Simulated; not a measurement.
**What a trial cell of B3I2 relaxes into**

Computed with DFT PBE, scalar-relativistic, plane waves, PAW. Cutoff 420 eV, Γ-centred k mesh, Gaussian smearing, no spin polarisation in the final step.

The start puts B3I2 on the sites of a reported Ga3Ni2 cell (P-3m1, No. 164), with I in place of Ni, B in place of Ga, at a guessed volume.

```
B I
1.0
     4.57721    0.00000    0.00000
    -2.28860    3.96398    0.00000
     0.00000    0.00000    5.52656
B I
3 2
Direct
  0.00000 0.00000 0.00000
  0.33333 0.66667 0.62500
  0.66667 0.33333 0.37500
  0.33333 0.66667 0.13800
  0.66667 0.33333 0.86200
```

Cell and atoms relax at zero pressure; the relaxation can't lower the symmetry of the start. After a coarse first stage the cell is made exact in the group found at 0.06 Å.

Energies over the elements count from the elements' standard structures at the same level, with no empirical corrections.

(1) Which crystal results?

(2) What are its volume, energy, density and gap?

Answers

(1) It keeps P-3m1 (No. 164), but not the shape of the type it started on. Conventional cell: a = 4.539 Å, c = 5.838 Å. B on Wyckoff site a (1 atom of the primitive cell) has 6 B at 2.81 Å and 6 I at 2.92 Å; B on Wyckoff site d (2 atoms of the primitive cell) has 1 I at 2.30 Å, 3 I at 2.64 Å and 3 B at 2.81 Å; I has 1 B at 2.30 Å, 3 B at 2.64 Å and 3 B at 2.92 Å.

Space group P-3m1 (No. 164). a = 4.539 Å, b = 4.539 Å, c = 5.838 Å, α = 90.00°, β = 90.00°, γ = 120.00°
| atom | site | symmetry | x | y | z |
| --- | --- | --- | --- | --- | --- |
| B | 1a | -3m. | 0.0000 | 0.0000 | 0.0000 |
| B | 2d | 3m. | 0.3333 | 0.6667 | 0.8273 |
| I | 2d | 3m. | 0.3333 | 0.6667 | 0.2211 |

(2) The volume per atom is 20.8 Å³ and the density is 4.6 g/cm³. The energy over the elements is 2.16 eV/atom and the gap on the 12×12×8 mesh is 0 eV (a metal).

The final run used a 12×12×8 mesh on its 5-atom cell and 0.10 eV smearing. For metals, differences of a few meV/atom aren't resolved. No dispersion correction is applied, so the spacing between layers, chains or molecules is poorly fixed, and with it the volume and density. Spin–orbit coupling is left out. Symmetry constrained the relaxation, so the result can be a saddle point. The steps took of the order of 2.9 core-minutes in all.